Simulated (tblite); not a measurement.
C2H2NO2 (doublet state).
Bonds: N1–C2 (double), C2–O3, O3–C4, C4–O5 (double). Hydrogens: H6 on C2; H7 on C4.
Bond orders are those of one Lewis drawing.

Computed with GFN2-xTB (tblite), gas phase: L-BFGS steps from a force-field or distance-geometry start until the largest atomic force falls under 0.01 eV/Å.

Step 0: E = -441.3354 eV
```
atom  x, y, z in Å  |  force x, y, z in eV/Å
N1      1.2179    1.1867    0.0409   -0.143  -3.649  -0.177
C2      1.1874   -0.1000   -0.0083   -0.925   4.514   0.276
O3      0.0186   -0.8340   -0.0242   -1.642   0.807  -0.104
C4     -1.1833   -0.1107   -0.0203    1.360   3.622   0.338
O5     -1.2416    1.1367    0.0345    0.790  -4.081  -0.234
H6      2.1393   -0.6127   -0.0119   -0.196  -0.618  -0.046
H7     -2.1350   -0.6610   -0.0377    0.758  -0.595  -0.053
```

Step 1: E = -441.4716 eV
```
atom  x, y, z in Å  |  force x, y, z in eV/Å
N1      1.2158    1.1346    0.0384    0.240   4.688   0.137
C2      1.1742   -0.0355   -0.0044   -0.339  -4.270  -0.061
O3     -0.0048   -0.8225   -0.0257   -0.857   0.585  -0.073
C4     -1.1639   -0.0589   -0.0155    0.356  -5.081  -0.079
O5     -1.2303    1.0784    0.0311    0.338   4.711   0.147
H6      2.1365   -0.6215   -0.0126   -0.915  -0.242  -0.036
H7     -2.1241   -0.6695   -0.0384    1.177  -0.392  -0.035
```

**Question.** Estimate the geometry and energy of step 2. (The exact step hangs on the optimiser's Hessian estimate; all steps are aligned on step 1, rigid shifts and turns removed.)

**Answer.** E = -441.7219 eV, largest force 0.996 eV/Å
```
atom  x, y, z in Å  |  force x, y, z in eV/Å
N1      1.2174    1.1640    0.0391   -0.085  -0.198  -0.032
C2      1.1706   -0.0608   -0.0045   -0.214   0.644   0.097
O3     -0.0131   -0.8172   -0.0263   -0.528   0.267  -0.064
C4     -1.1596   -0.0912   -0.0157    0.168   0.712   0.122
O5     -1.2269    1.1074    0.0319    0.560  -0.723  -0.063
H6      2.1297   -0.6241   -0.0129   -0.806  -0.285  -0.032
H7     -2.1147   -0.6731   -0.0387    0.904  -0.417  -0.028
```

The energy changes by -0.2503 eV. The first-order estimate −F·Δx gives -0.5807 eV and the mean of the old and new forces, exact on a quadratic surface, -0.2699 eV. The step makes an angle of 5° with the force vector and moves no atom by more than 0.033 Å.

What follows is the cost of the whole relaxation. On an Intel Xeon at 2.50 GHz with one thread (shared host), this took 0.17 s wall.
